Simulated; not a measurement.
# doublet CF3: levels of theory compared

Aim: a comparison of 6 runs (U-wB97M-V/STO-3G, U-wB97X/STO-3G, UB2PLYP/STO-3G, UPBE/STO-3G, UCCSDT(Q)/STO-3G, UCCSD(T)/STO-3G) of doublet CF3. 

Program for the calculation: unnamed code.

5 further runs of the same task are left out: 5 that didn't finish.

## 1. The system as given

CF3 has 4 atoms, charge 0, and is taken as a doublet. As SMILES of the parent species, `F[C+](F)F`. The coordinates come from a PBE0-D4/def2-TZVP relaxation. That shape belongs to the parent species and isn't relaxed for this state.

Bond lengths: F1–C2 1.230 Å, C2–F3 1.230 Å, C2–F4 1.230 Å. Angles: F1–C2–F3 120.0°, F1–C2–F4 120.0°, F3–C2–F4 120.0°.

## 2. A single-point energy at U-wB97M-V/STO-3G (run 1)

Input file run.yaml:

```yaml
crystal:
  periodic: [false, false, false]
  atoms:
    - {symbol: F, position_ang: [0.698600, -0.114600, 1.005400]}
    - {symbol: C, position_ang: [0.000000, 0.000000, -0.000000]}
    - {symbol: F, position_ang: [-0.609500, -0.973400, -0.439400]}
    - {symbol: F, position_ang: [-0.089000, 1.088000, -0.566000]}
basis:
  gaussian:
    orbitals: STO-3G
total_charge: 0
magnetization:
  spin_polarized: true
  initial_magnetization: 1
hamiltonian:
  xc: {name: wB97M-V}
accuracy: high
```

On the command line:

```console
$ dft run run.yaml --threads 1 --pin off --max-ram 2610MiB --events-out events.jsonl --progress --plain --runs-dir runs
```

The program printed:

```text
Warning: RAYON_NUM_THREADS=1 ignored (pool sized by the plan → 1); use --threads N
Functional definition: wB97M-V
  name "wB97M-V"
  parameter omega = 0.3/bohr
  parameter cx = 0.15
  parameter cx01 = 1.007
  parameter cx10 = 0.259
  parameter css00 = 0.443
  parameter css04 = -1.437
  parameter css10 = -4.535
  parameter css20 = -3.390
  parameter css43 = 4.278
  parameter cos00 = 1.000
  parameter cos10 = 1.358
  parameter cos20 = 2.924
  parameter cos21 = -8.812
  parameter cos60 = -1.390
  parameter cos61 = 9.142
  parameter b = 6.0
  parameter c = 0.01
  gx(w, u) = 1 - cx + cx01*u + cx10*w
  gss(w, u) = css00 + css04*u^4 + css10*w + css20*w^2 + css43*w^4*u^3
  gos(w, u) = cos00 + cos10*w + (cos20 + cos21*u)*w^2 + (cos60 + cos61*u)*w^6
  exchange = spin_sum(e_x_unif_sr(omega)*gx(b97_w, b97_u_x)) + cx*exact_x_sr(omega) + exact_x_lr(omega)
  correlation = spin_sum(e_c_pw_mod_same_spin*gss(b97_w, b97_u_same))
      + integral(e_c_pw_mod_opposite_spin*gos(b97_w_opposite, b97_u_opposite)) + vv10(b, c)
369 factors; integrals over basis functions are off by at most 3.3e-8 eV
138 factors; integrals over basis functions are off by at most 5.5e-10 eV
mean field evaluation 1: about -9050.9406 eV, gradient 1.6e1 eV
mean field evaluation 2: about -9052.3787 eV, gradient 6.6e0 eV
mean field evaluation 4: about -9052.5855 eV, gradient 6.4e-2 eV
mean field evaluation 8: about -9052.5935 eV, gradient 7.9e-4 eV
mean field evaluation 16: about -9052.5935 eV, gradient 4.3e-8 eV
mean field -9052.59350899 eV, -332.6766753871 hartree, gradient 4.3e-8 eV, S^2 0.750818; 0 other end points of the search recorded, 0 dependent functions left out
reference -9052.59350997 eV, -332.6766754231 hartree; 17, 16 occupied and 3, 4 virtual orbitals, 369 factors
Total energy: -9052.59350997 eV, -332.6766754231 hartree
```

Run time: 19 s. Hardware: 1 thread of Arm Neoverse V2, shared host; peak memory 0.46 GiB.

## 3. The energy at U-wB97X/STO-3G (run 2)

Input file job.yaml:

```yaml
basis:
  gaussian:
    orbitals: STO-3G
crystal:
  periodic: [false, false, false]
  atoms:
    - {symbol: F, position_ang: [0.698600, -0.114600, 1.005400]}
    - {symbol: C, position_ang: [0.000000, 0.000000, -0.000000]}
    - {symbol: F, position_ang: [-0.609500, -0.973400, -0.439400]}
    - {symbol: F, position_ang: [-0.089000, 1.088000, -0.566000]}
accuracy: high
magnetization:
  spin_polarized: true
  initial_magnetization: 1
total_charge: 0
hamiltonian:
  xc: {name: wB97X}
```

On the command line:

```console
$ dft run job.yaml --threads 1 --pin off --max-ram 2610MiB --events-out events.jsonl --progress --plain --runs-dir runs
```

The program printed (excerpt; [...] marks lines left out):

```text
Warning: RAYON_NUM_THREADS=1 ignored (pool sized by the plan → 1); use --threads N
Functional definition: wB97X
  name "wB97X"
[...]
      + exact_x_lr(omega)
[...]
      + integral(e_c_pw_opposite_spin*poly(b97_u_opposite, 1, cos1, cos2, cos3, cos4))
369 factors; integrals over basis functions are off by at most 3.3e-8 eV
138 factors; integrals over basis functions are off by at most 5.5e-10 eV
[...]
mean field -9051.11383211 eV, -332.6222982646 hartree, gradient 5.0e-8 eV, S^2 0.751268; 0 other end points of the search recorded, 0 dependent functions left out
reference -9051.11383151 eV, -332.6222982426 hartree; 17, 16 occupied and 3, 4 virtual orbitals, 369 factors
Total energy: -9051.11383151 eV, -332.6222982426 hartree
```

Run time: 7.8 s. Hardware: 1 thread of Arm Neoverse V2, shared host; peak memory 0.37 GiB.

Runs 3 to 5 aren't shown in full; the table further down has their settings and results.

## 4. The energy at UCCSD(T)/STO-3G (run 6)

Input file in.yaml:

```yaml
crystal:
  periodic: [false, false, false]
  atoms:
    - {symbol: F, position_ang: [0.698600, -0.114600, 1.005400]}
    - {symbol: C, position_ang: [0.000000, 0.000000, -0.000000]}
    - {symbol: F, position_ang: [-0.609500, -0.973400, -0.439400]}
    - {symbol: F, position_ang: [-0.089000, 1.088000, -0.566000]}
basis:
  gaussian: {orbitals: STO-3G}
scf: {omitted_lower_state_checks: [cluster_reference, increment]}
magnetization: {spin_polarized: true, initial_magnetization: 1}
accuracy: high
correlation: {method: ccsd_t, frozen_orbitals: {C: 1, F: 1}}
```

On the command line:

```console
$ dft run in.yaml --threads 1 --pin off --max-ram 2610MiB --events-out events.jsonl --progress --plain --runs-dir runs
```

The program printed (excerpt; [...] marks lines left out):

```text
Warning: RAYON_NUM_THREADS=1 ignored (pool sized by the plan → 1); use --threads N
Functional definition: HF
  name "HF"
[...]
369 factors; integrals over basis functions are off by at most 3.3e-8 eV
[...]
mean field -9017.63092819 eV, -331.3918242411 hartree, gradient 1.4e-8 eV, S^2 0.756043; 0 other end points of the search recorded, 0 dependent functions left out
4 core orbitals not correlated: weight in the atoms' cores, before any rotation towards them, 1.000 or more for the frozen orbitals, at most 0.000 for the correlated occupied ones
reference -9017.63092819 eV, -331.3918242411 hartree; 13, 12 occupied and 3, 4 virtual orbitals, 369 factors
second order -2.13407606 eV of doubles, -0.00000000 eV of singles
cycle   1  -2.45097730 eV  change   -3.2e-1 eV  update   5.4e-2
[...]
cycle  17  -2.64896611 eV  change   -1.1e-9 eV  update   1.7e-9
perturbative correction -0.09412451 eV, -0.0034590118 hartree
Total energy: -9020.37401881 eV, -331.4926309620 hartree
Checks for a lower state left out: cluster_reference, increment
```

It took 0.28 s on 1 thread of Arm Neoverse V2, shared host.

## 5. The series

| run | level | frozen core orbitals | energy (Eh) | ⟨S²⟩ | wall time |
| --- | --- | --- | --- | --- | --- |
| 1 | U-wB97M-V/STO-3G | – | -332.676675 | 0.751 | 19 s |
| 2 | U-wB97X/STO-3G | – | -332.622298 | 0.751 | 7.8 s |
| 3 | UB2PLYP/STO-3G | 4 | -332.271523 | 0.752 | 1.7 s |
| 4 | UPBE/STO-3G | – | -332.316877 | 0.751 | 1.5 s |
| 5 | UCCSDT(Q)/STO-3G | 4 | -331.493376 | 0.756 | 1.8 s |
| 6 | UCCSD(T)/STO-3G | 4 | -331.492631 | 0.756 | 0.28 s |

## 6. Results

```
                                          quantity          value
                               run 6: total energy  -331.49263 Eh
run 6: correlation energy (4 core orbitals frozen)     -100.8 mEh
                             run 6: (T) correction      -3.46 mEh
          run 6: ⟨S²⟩ of the reference determinant          0.756
                              run 6: T1 diagnostic          0.009
```

What this shows: Totals of different functionals can't be ranked against each other. In runs 1, 2, 3, 4, 5, 6 the basis is minimal, so the values are rough. All runs together took 32 s, the longest 19 s.
